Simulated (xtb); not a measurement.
# C3H4N2 (SMILES C=NC1C=N1): GFN2-xTB

Aim: the adiabatic singlet–triplet gap of C3H4N2 at GFN2-xTB, from 2 runs. 

Program for the calculation: xtb 6.7.1.

2 further runs of the same task are left out: 2 set aside as unsound or not needed.

### 1 Starting point

C3H4N2: 9 atoms, total charge 0, spin state singlet. As SMILES, `C=NC1C=N1`. Geometry: a rough force-field guess. This is one conformer, not always the lowest. The run starts from this shape.

Bond lengths: C1–N2 1.285 Å, N2–C3 1.469 Å, C3–C4 1.472 Å, C3–N5 1.552 Å, C4–N5 1.256 Å, C1–H6 1.085 Å, C1–H7 1.135 Å, C3–H8 1.010 Å, C4–H9 1.126 Å. Some angles: C1–N2–C3 113.7°, N2–C3–C4 115.1°, N2–C3–N5 113.5°, C4–C3–N5 49.0°, C3–C4–N5 68.8°, C3–N5–C4 62.2°, N2–C1–H6 125.1°, N2–C1–H7 118.6°, N2–C3–H8 119.1°, C4–C3–H8 123.2°.

### 2 A geometry optimisation at GFN2-xTB

struc.xyz

```xyz
9
start
C      0.429400     1.179300    -1.052600
N      0.059700     0.994600     0.164400
C     -0.596400    -0.300000     0.392400
C      0.180000    -1.262300     1.190400
N      0.267400    -1.516000    -0.036900
H      0.197500     0.520000    -1.882000
H      0.888400     2.178100    -1.335800
H     -1.592900    -0.377900     0.247400
H      0.255400    -1.462200     2.295700
```

On the command line:

```sh
$ xtb -o --json -u 0 -- struc.xyz > xtb.out
```

Log:

```text
* xtb version 6.7.1
[...]
          :  # basis functions                  24          :
[...]
          :  # electrons                        26          :
[...]
          :  Hamiltonian                  GFN2-xTB          :
[...]
          :  net charge                          0          :
          :  unpaired electrons                  0          :
[...]
   *** convergence criteria satisfied after 11 iterations ***
[...]
   *** GEOMETRY OPTIMIZATION CONVERGED AFTER 22 ITERATIONS ***
[...]
   *** convergence criteria satisfied after 3 iterations ***
[...]
         ::                     SUMMARY                     ::
         :::::::::::::::::::::::::::::::::::::::::::::::::::::
         :: total energy             -14.183519429647 Eh    ::
         :: gradient norm              0.000319603460 Eh/a0 ::
         :: HOMO-LUMO gap              3.060075094938 eV    ::
         ::.................................................::
         :: SCC energy               -14.397957695024 Eh    ::
         :: -> isotropic ES            0.012784232745 Eh    ::
         :: -> anisotropic ES          0.001309273021 Eh    ::
         :: -> anisotropic XC          0.022332650299 Eh    ::
         :: -> dispersion             -0.004599991438 Eh    ::
         :: repulsion energy           0.214438265377 Eh    ::
         :: add. restraining           0.000000000000 Eh    ::
         :: total charge              -0.000000000000 e     ::
         :::::::::::::::::::::::::::::::::::::::::::::::::::::
[...]
        13        2.0000           -0.3872400             -10.5373 (HOMO)
        14                         -0.2747843              -7.4773 (LUMO)
[...]
     #   Z          covCN         q      C6AA      α(0)
     1   6 C        2.803     0.036    27.187     8.542
     2   7 N        1.821    -0.204    26.263     7.593
     3   6 C        3.757     0.101    18.959     6.208
     4   6 C        2.817     0.090    25.978     8.351
     5   7 N        1.811    -0.210    26.398     7.612
     6   1 H        0.924     0.023     2.685     2.562
     7   1 H        0.926     0.058     2.226     2.333
     8   1 H        0.925     0.040     2.444     2.445
     9   1 H        0.927     0.065     2.136     2.285
[...]
     #   Z sym  total        # sym  WBO       # sym  WBO       # sym  WBO
 ---------------------------------------------------------------------------
     1   6 C    3.971 --     2 N    1.919     7 H    0.968     6 H    0.953
     2   7 N    3.122 --     1 C    1.919     3 C    1.091
     3   6 C    3.890 --     2 N    1.091     8 H    0.959     4 C    0.933
                             5 N    0.848
     4   6 C    3.930 --     5 N    1.974     9 H    0.956     3 C    0.933
     5   7 N    2.963 --     4 C    1.974     3 C    0.848
     6   1 H    0.999 --     1 C    0.953
     7   1 H    0.997 --     1 C    0.968
     8   1 H    0.998 --     3 C    0.959
     9   1 H    0.996 --     4 C    0.956
 ---------------------------------------------------------------------------
[...]
molecular dipole:
                 x           y           z       tot (Debye)
 q only:        0.226       0.130       0.368
   full:        0.526       0.026       0.591       2.011
molecular quadrupole (traceless):
[...]
          | TOTAL ENERGY              -14.183519429647 Eh   |
          | GRADIENT NORM               0.000319603460 Eh/α |
          | HOMO-LUMO GAP               3.060075094938 eV   |
           -------------------------------------------------
[...]
```

Standard error:

```text
normal termination of xtb
```

It took 0.095 s on 1 thread of Intel Xeon Platinum 8375C at 2.90GHz (Ice Lake), shared host.

Step by step:

| step | energy from the first frame kept (eV) |
| --- | --- |
| 0 | 0.0000 |
| 1 | -0.3472 |
| 2 | -0.3775 |
| 3 | -0.4829 |
| 4 | -0.5057 |
| 5 | -0.5223 |
| 6 | -0.5451 |
| 7 | -0.5766 |
| 8 | -0.6126 |
| 9 | -0.6514 |
| 10 | -0.5575 |
| 11 | -0.6820 |
| 12 | -0.6858 |
| 13 | -0.6937 |
| 14 | -0.6961 |
| 15 | -0.6980 |
| 16 | -0.6998 |
| 17 | -0.7007 |
| 18 | -0.7011 |
| 19 | -0.7012 |
| 20 | -0.7012 |
| 21 | -0.7013 |

After the run. Bond lengths: C1–N2 1.256 Å, N2–C3 1.392 Å, C3–C4 1.459 Å, C3–N5 1.524 Å, C4–N5 1.247 Å, C1–H6 1.093 Å, C1–H7 1.079 Å, C3–H8 1.083 Å, C4–H9 1.064 Å. Some angles: C1–N2–C3 122.4°, N2–C3–C4 122.5°, N2–C3–N5 122.0°, C4–C3–N5 49.4°, C3–C4–N5 68.0°, C3–N5–C4 62.6°, N2–C1–H6 124.4°, N2–C1–H7 118.0°, N2–C3–H8 112.8°, C4–C3–H8 119.2°.

### 3 The triplet: an optimisation with harmonic vibrations at GFN2-xTB

xtb.inp

```
$chrg 0
$spin 2
$end
```

input.sdf

```

     RDKit          3D

  9  9  0  0  0  0  0  0  0  0999 V2000
    0.5051    1.1327   -0.9585 C   0  0  0  0  0  0  0  0  0  0  0  0
   -0.4550    0.9753   -0.1634 N   0  0  0  0  0  0  0  0  0  0  0  0
   -0.7979   -0.2701    0.3562 C   0  0  2  0  0  0  0  0  0  0  0  0
    0.1744   -1.1416    1.0074 C   0  0  0  0  0  0  0  0  0  0  0  0
   -0.1381   -1.5559   -0.1265 N   0  0  0  0  0  0  0  0  0  0  0  0
    1.1370    0.3222   -1.3311 H   0  0  0  0  0  0  0  0  0  0  0  0
    0.7147    2.1316   -1.3078 H   0  0  0  0  0  0  0  0  0  0  0  0
   -1.8395   -0.3307    0.6467 H   0  0  0  0  0  0  0  0  0  0  0  0
    0.7877   -1.3097    1.8599 H   0  0  0  0  0  0  0  0  0  0  0  0
  2  1  2  0
  3  2  1  0
  4  3  1  0
  5  4  2  0
  5  3  1  0
  6  1  1  0
  7  1  1  0
  3  8  1  1
  9  4  1  0
M  END
$$$$
```

On the command line:

```sh
$ xtb input.sdf --ohess extreme --input xtb.inp -v | tee out.txt
```

Log, cut to the lines that bear on the results:

```text
* xtb version 6.7.1
[...]
          :  # basis functions                  24          :
[...]
          :  # electrons                        26          :
[...]
          :  Hamiltonian                  GFN2-xTB          :
[...]
          :  net charge                          0          :
          :  unpaired electrons                  2          :
[...]
   *** convergence criteria satisfied after 19 iterations ***
[...]
   *** GEOMETRY OPTIMIZATION CONVERGED AFTER 23 ITERATIONS ***
[...]
   *** convergence criteria satisfied after 3 iterations ***
[...]
         ::                     SUMMARY                     ::
         :::::::::::::::::::::::::::::::::::::::::::::::::::::
         :: total energy             -14.075073275403 Eh    ::
         :: gradient norm              0.000036845469 Eh/a0 ::
         :: HOMO-LUMO gap              0.506411537384 eV    ::
         ::.................................................::
         :: HOMO orbital eigv.        -7.777777904781 eV    ::
         :: LUMO orbital eigv.        -7.271366367397 eV    ::
         ::.................................................::
         :: SCC energy               -14.266568337029 Eh    ::
         :: -> isotropic ES            0.012439689946 Eh    ::
         :: -> anisotropic ES          0.001194909270 Eh    ::
         :: -> anisotropic XC          0.012893166145 Eh    ::
         :: -> dispersion             -0.004514764045 Eh    ::
         :: repulsion energy           0.191495061626 Eh    ::
         :: add. restraining           0.000000000000 Eh    ::
         :: total charge               0.000000000000 e     ::
[...]
        14        0.9999           -0.2858281              -7.7778 (HOMO)
        15        0.0001           -0.2672178              -7.2714 (LUMO)
[...]
molecular dipole:
                 x           y           z       tot (Debye)
 q only:        0.040       0.585      -0.037
   full:        0.240       0.690      -0.004       1.856
molecular quadrupole (traceless):
[...]
          | TOTAL ENERGY              -14.075073275377 Eh   |
          | TOTAL ENTHALPY            -14.008188414536 Eh   |
          | TOTAL FREE ENERGY         -14.042800513422 Eh   |
          | GRADIENT NORM               0.000036370559 Eh/α |
[...]
```

Standard error:

```text
normal termination of xtb
```

It also wrote vibspectrum:

```text
$vibrational spectrum
#  mode     symmetry     wave number   IR intensity    selection rules
#                         cm**(-1)      (km*mol⁻¹)        IR
     1                      -0.00         0.00000          -
     2                      -0.00         0.00000          -
     3                      -0.00         0.00000          -
     4                      -0.00         0.00000          -
     5                       0.00         0.00000          -
     6                       0.00         0.00000          -
     7        a            168.30        10.91197         YES
     8        a            197.14        22.95952         YES
     9        a            257.17       191.10232         YES
    10        a            326.74        17.34599         YES
    11        a            574.32        62.23729         YES
    12        a            596.54        53.35195         YES
    13        a            732.84       148.80550         YES
    14        a            736.67        42.12524         YES
    15        a            892.99        15.47006         YES
    16        a            907.99        18.33673         YES
    17        a            966.51        36.31432         YES
    18        a           1046.30         6.38334         YES
    19        a           1147.24        37.66410         YES
    20        a           1263.19        13.51478         YES
    21        a           1366.65         4.88022         YES
    22        a           1479.34       511.68453         YES
    23        a           1649.74         9.06078         YES
    24        a           2989.03        15.96963         YES
    25        a           3001.61        23.25502         YES
    26        a           3064.34        42.79485         YES
    27        a           3104.04         5.46934         YES
$end
```

Wall time 0.26 s (1 thread of Intel Xeon Platinum 8375C at 2.90GHz (Ice Lake), shared host).

### 4 What came out

Level: GFN2-xTB.

| quantity | value |
| --- | --- |
| run 1, GFN2-xTB: total energy at the end | -14.18352 Eh |
| run 1, GFN2-xTB: dipole moment | 2.01 D |
| run 1, GFN2-xTB: HOMO energy | -10.54 eV |
| run 1, GFN2-xTB: LUMO energy | -7.48 eV |
| run 1, GFN2-xTB: HOMO–LUMO gap | 3.06 eV |
| run 1, GFN2-xTB: dispersion energy | -12.08 kJ/mol |
| run 1, GFN2-xTB: mean polarisability (D4 model) | 47.9 bohr³ |
| triplet: total energy at the end | -14.07507 Eh |
| triplet: dipole moment | 1.86 D |
| triplet: HOMO energy (partly filled) | -7.78 eV |
| triplet: LUMO energy | -7.27 eV |
| triplet: dispersion energy | -11.85 kJ/mol |
| triplet: mean polarisability (D4 model) | 47.9 bohr³ |
| triplet: lowest harmonic wavenumber | 168 cm⁻¹ |
| triplet: highest harmonic wavenumber | 3104 cm⁻¹ |
| triplet: zero-point energy | 158.3 kJ/mol |
| adiabatic energy of the triplet above the singlet (no zero-point term) | 2.951 eV |

In words: The method runs without spin polarisation, so open shells lack the exchange term that lowers high spin: such gaps come out too high and can have the wrong sign. The adiabatic energy of the triplet above the singlet (no zero-point term) is 2.95 eV (68 kcal/mol). The optimisation (run 1, GFN2-xTB) took 22 steps and changed the energy by -0.701 eV. Mulliken charges (run 1, GFN2-xTB) run from -0.21 on N5 to +0.10 on C3. All 21 modes (triplet) are real, so the shape is a minimum at this level. Mulliken charges (triplet) run from -0.24 on N5 to +0.15 on C3.
